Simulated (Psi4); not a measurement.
# PBE/def2-TZVP (density fitting, sweep point 2) run of H2CO (formaldehyde)

Wanted: energy and gradient of H2CO (formaldehyde). 

The results are computed with Psi4 1.11.

7 further runs of the same task are left out: 1 that didn't finish, 6 set aside as unsound or not needed.

**1. The structure to begin with**

H2CO: 4 atoms, total charge 0, spin state singlet. As SMILES, `C=O`. Geometry: relaxed at PBE0-D4/def2-TZVP.

Bond lengths: C1–O2 1.195 Å, C1–H3 1.109 Å, C1–H4 1.109 Å. Angles: O2–C1–H3 122.0°, O2–C1–H4 122.0°, H3–C1–H4 116.0°.

**2. Energy and forces at PBE/def2-TZVP (density fitting, sweep point 2)**

Contents of job.inp:

```
memory 1600 MB

molecule {
  C     -0.002800    -0.002200    -0.003300
  O      0.692000     0.544400     0.801300
  H     -0.544800     0.559700    -0.790500
  H     -0.144300    -1.101900    -0.007500
  symmetry c1
}

set {
  basis def2-TZVP
  scf_type df
  soscf true
}

result, w = gradient("pbe", return_wfn=True)
```

On the command line:

```sh
$ psi4 -i job.inp -o job.out -n 1
```

job.out:

```text
[...]
  Running in c1 symmetry.
[...]
  Nuclear repulsion =   31.458073186441517
[...]
  Multiplicity = 1
[...]
  Nalpha       = 8
  Nbeta        = 8
[...]
    Number of basis functions: 74
[...]
   @DF-RKS iter   1:  -114.25286611357798   -2.39470e-01   8.42919e-03 ADIIS/DIIS
[...]
   @DF-RKS iter   7:  -114.41907198196469   -2.97860e-11   1.53342e-09 SOKS, nmicro=conv
[...]
    Orbital Energies [Eh]
    ---------------------
    Doubly Occupied:
       1A    -18.769578     2A     -9.977071     3A     -0.983022
       4A     -0.575455     5A     -0.447285     6A     -0.403077
       7A     -0.372428     8A     -0.227220
[...]
  @DF-RKS Final Energy:  -114.41907198196469
   => Energetics <=
    Nuclear Repulsion Energy =             31.4580731864415171
    One-Electron Energy =                -217.8236110913987886
    Two-Electron Energy =                  86.5252656990712410
    DFT Exchange-Correlation Energy =     -14.5787997760786574
    Empirical Dispersion Energy =           0.0000000000000000
    VV10 Nonlocal Energy =                  0.0000000000000000
    Total Energy =                       -114.4190719819646915
[...]
 Multipole Moments:
 ------------------------------------------------------------------------------------
     Multipole            Electronic (a.u.)      Nuclear  (a.u.)        Total (a.u.)
 ------------------------------------------------------------------------------------
 L = 1.  Multiply by 2.5417464519 to convert [e a0] to [Debye]
 Dipole X            :          0.8044306           -1.2903665           -0.4859359
 Dipole Y            :          0.6329784           -1.0152113           -0.3822329
 Dipole Z            :          0.9314614           -1.4941846           -0.5627232
 Magnitude           :                                                    0.8359983
[...]
  -Total Gradient:
     Atom            X                  Y                   Z
    ------   -----------------  -----------------  -----------------
       1        0.008334419357     0.006605332388     0.009633684649
       2       -0.013067089682    -0.010284682961    -0.015127809206
       3        0.003479976903    -0.002767205410     0.004922126327
       4        0.001246121318     0.006441387805     0.000564384527
[...]
```

Wall time 7.8 s (1 thread of Intel Xeon Platinum 8488C (Sapphire Rapids), shared host); peak memory 0.39 GiB.

**3. What came out**

At PBE/def2-TZVP (density fitting, sweep point 2):

| quantity | value |
| --- | --- |
| total energy | -114.41907 Eh |
| dipole moment | 2.12 D |
| HOMO energy | -6.18 eV |
| LUMO energy | -2.51 eV |
| HOMO–LUMO gap | 3.68 eV |
| largest force on an atom | 1.156 eV/Å |

What this shows: The largest force is 1.16 eV/Å: the shape isn't a stationary point for this species at this level.
